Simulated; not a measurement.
**One elementary step**

Start structure (CH$_{6}$AlCl, singlet), relaxed at PBE0-D4/def2-TZVP:

```xyz
9
angstrom
Al -0.2730 -0.7011 -1.3359
Cl 0.7774 0.6795 -2.5363
H 0.5255 -1.9448 -0.7902
H -1.8418 -0.5487 -1.2828
H 0.8382 0.7353 0.3541
C 0.1662 0.4930 1.1836
H -0.0024 1.4119 1.7443
H 0.6272 -0.2650 1.8129
H -0.8171 0.1399 0.8503
```

The step: AlH₂Cl ([AlH2][Cl]) + CH₄ → CH₅Al ([CH3][AlH2]) + HCl (still joined by a long Al–Cl bond); bonds formed: Al1–C6, Cl2–H5; bonds broken: H5–C6; bonds weakened to dative contacts: Al1–Cl2. Computed with an electronic-structure code (basis: def2-TZVPP and def2-QZVPP); correlated methods freeze the cores. Extrapolation: Hartree–Fock as exp(−7.88 √X), correlation as X^−2.97. Energies below are by CCSD(T) at an estimated basis limit (MP2 extrapolated from triple and quadruple zeta, plus CCSD(T) − MP2 in triple zeta).

Q: What are the electronic barrier and the energy of the step, from the start structure to the end structure? (An estimate is asked for; the value comes from the calculation.)

A: By the calculation: Barrier 46.07 kcal/mol; step energy 38.81 kcal/mol (uphill); reverse barrier, their difference, 7.26 kcal/mol. Barrier and step energy count from the start structure, the reverse barrier from the end structure.

The saddle point: One imaginary mode of 488i cm⁻¹.
```
   pair  start (Å)  saddle (Å)  end (Å)
 Al1–C6       2.82        2.03     1.97
 Cl2–H5       2.89        1.40     1.28
Al1–Cl2       2.11        2.49     2.66
  H5–C6       1.09        1.71     2.87
```

Zero-point energy (harmonic, PBE0-D4): ZPE is 38.39 kcal/mol at the start and 35.26 kcal/mol at the saddle, so the barrier goes from 46.07 to 42.94 kcal/mol.

No T1 diagnostic of these runs exceeds 0.010.

Labels in which every atom is bracketed show which atoms are joined, not bond orders.

For scale, one of the runs: CCSD(T)/def2-TZVPP, 199 basis functions, launched by `dft run in.yaml --threads 2 --pin off --events-out ev --progress --plain --max-ram 4352MiB`. Time: 44 s of wall clock on 2 CPU threads of an Intel Xeon Platinum 8259CL; the host was shared. Peak host memory: 2.2 GiB.
